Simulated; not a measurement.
Conformers of C8H18, SMILES `CC(C)C(C)C(C)C`, each relaxed with PBE0-D4/def2-TZVP. CBS adds the triple-zeta coupled-cluster correction to the MP2 limit.

Not all of them had a frequency check.

Conformer A:

Cartesian coordinates in Å:
```
C 2.133 0.926 0.378
C 0.705 1.329 0.041
C 0.575 1.641 -1.447
C -0.337 0.348 0.624
C -1.754 0.765 0.252
C -0.067 -1.153 0.402
C -1.007 -2.003 1.250
C -0.115 -1.623 -1.047
H 2.447 0.042 -0.185
H 2.247 0.702 1.442
H 2.830 1.731 0.130
H 0.508 2.274 0.564
H 0.822 0.785 -2.077
H 1.261 2.448 -1.715
H -0.432 1.969 -1.710
H -0.250 0.479 1.712
H -1.983 0.565 -0.798
H -1.893 1.837 0.417
H -2.498 0.243 0.856
H 0.947 -1.344 0.772
H -0.692 -3.050 1.241
H -1.024 -1.667 2.290
H -2.032 -1.971 0.871
H -1.062 -1.363 -1.527
H 0.691 -1.201 -1.647
H -0.018 -2.711 -1.091
```

Conformer B:

Cartesian coordinates in Å:
```
C 0.662 1.340 -1.606
C -0.038 1.350 -0.251
C -1.185 2.353 -0.284
C -0.539 -0.031 0.231
C -1.087 -0.888 -0.902
C 0.483 -0.764 1.120
C -0.116 -2.019 1.745
C 1.804 -1.096 0.441
H 1.092 2.323 -1.813
H -0.043 1.119 -2.412
H 1.467 0.607 -1.664
H 0.685 1.703 0.496
H -0.842 3.336 -0.620
H -1.970 2.027 -0.973
H -1.638 2.473 0.704
H -1.385 0.177 0.900
H -0.301 -1.233 -1.577
H -1.808 -0.328 -1.503
H -1.605 -1.768 -0.518
H 0.708 -0.070 1.941
H -1.084 -1.812 2.210
H 0.547 -2.420 2.516
H -0.263 -2.806 1.001
H 2.343 -0.200 0.129
H 2.455 -1.644 1.128
H 1.659 -1.728 -0.440
```

Conformer C:

Cartesian coordinates in Å:
```
C 1.748 1.096 -1.191
C 0.241 0.877 -1.118
C -0.460 2.065 -0.471
C -0.181 -0.490 -0.527
C -1.495 -0.924 -1.173
C -0.273 -0.562 1.009
C -0.702 -1.948 1.482
C 1.023 -0.188 1.718
H 2.206 1.237 -0.212
H 1.971 1.987 -1.786
H 2.244 0.247 -1.669
H -0.099 0.848 -2.161
H -0.123 2.228 0.556
H -1.545 1.934 -0.449
H -0.252 2.981 -1.031
H 0.589 -1.215 -0.831
H -1.430 -0.853 -2.262
H -2.325 -0.287 -0.850
H -1.757 -1.954 -0.931
H -1.048 0.148 1.327
H -1.709 -2.211 1.158
H -0.687 -1.999 2.573
H -0.016 -2.716 1.107
H 0.927 -0.354 2.794
H 1.856 -0.804 1.363
H 1.296 0.857 1.576
```

(1) Which is lowest in electronic energy at CCSD(T)/CBS (frozen core, def2 sets), and by how much? (Estimate.)

(2) Give the energies relative to B (kJ/mol) with PBE-D4/def2-TZVPP, PBE0-D4/def2-TZVPP, ωB97X-V/def2-TZVPP, PBE0/def2-TZVPP, B3LYP/def2-TZVPP, MP2/def2-TZVPP, SCS-MP2/def2-TZVPP. (Estimate.)

## Answers

(1) Computed: B; A lies 3.1 kJ/mol higher, C lies 3.8 kJ/mol higher.

(2) The program gave:
```
             level    A    C
 PBE-D4/def2-TZVPP  2.4  3.5
PBE0-D4/def2-TZVPP  2.6  3.9
ωB97X-V/def2-TZVPP  3.2  4.3
   PBE0/def2-TZVPP  3.4  4.2
  B3LYP/def2-TZVPP  3.3  4.4
    MP2/def2-TZVPP  3.2  3.8
SCS-MP2/def2-TZVPP  3.4  4.2
```

B3LYP here is the variant with VWN-RPA as its local correlation; programs differ in this.

Wall-clock times of runs on species here (26 atoms): PBE-D4/def2-TZVPP single point (3 runs), 2.1 to 3.4 s each; PBE0-D4/def2-TZVPP single point (3 runs), 2.1 to 4.5 s each; wB97X-V/def2-TZVPP single point (3 runs), 2.2 to 5.5 s each; PBE0-D4/def2-TZVP relaxation (3 runs), 7.5 to 12 s each; CCSD(T)/def2-TZVPP single point (3 runs), 22 to 28 s each. They ran on one NVIDIA H100 GPU, with 6 threads (processor not recorded). Some GPUs were shared, and the program was a development build.
